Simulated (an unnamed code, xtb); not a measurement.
# Loss of C2H2: C3H5N → CH3N + C2H2

Species: C3H5N `C#CNC`, singlet; CH3N (methanimine) `C=N`, singlet; C2H2 (acetylene) `C#C`, singlet. 

Shapes, held fixed at every level: PBE0-D4/def2-TZVP. Programs: unnamed code, xtb 6.7.1. The zero-point and thermal change to 298 K, harmonic and unscaled (PBE0-D4/def2-TZVP), is -12.0 kJ/mol.

```tsv
level	kind	ΔH(298 K) (kJ/mol)	less CCSD(T)/CBS estimate	core time (sum over the molecules)
GFN2-xTB	semi-empirical	+159.7	+98.6	–
HF/def2-TZVPP	Hartree–Fock	+48.4	-12.7	–
PBE-D4/def2-TZVPP	GGA	+87.9	+26.8	7.3 s
B3LYP-D4/def2-TZVPP	global hybrid	+71.5	+10.4	8.4 s
wB97X-V/def2-TZVPP	range-separated hybrid	+81.1	+20.0	19 s
MP2/def2-SVP	perturbation theory	+78.9	+17.8	–
CCSD(T)/def2-SVP	coupled cluster or CI	+64.9	+3.8	6.7 s
CCSD(T)/def2-TZVPP	coupled cluster or CI	+57.2	-3.9	61 s
CCSD(T)/CBS estimate	coupled cluster or CI	+61.1	0.0	2.6 min
```

The highest level, CCSD(T)/CBS estimate, gives ΔH(298 K) = +61.1 kJ/mol; the levels span +48.4 to +159.7. GFN2-xTB strays far from the other rows. The column of differences is taken from that level and isn't an error. No measured value is set beside it here. The CBS estimate extrapolates MP2 from def2-TZVPP and def2-QZVPP and adds CCSD(T) − MP2 in the triple-zeta set, cores frozen. Core time is wall time times threads, on shared x86 and Arm servers, and rough.

Hardware: 21 of the runs behind this (inputs of 4 to 9 atoms), on 1 to 2 threads of AMD EPYC 7R43 (Zen 3) or Intel Xeon Platinum 8259CL (Skylake/Cascade Lake), where recorded. Some hosts were shared, and the unnamed code was a development build.
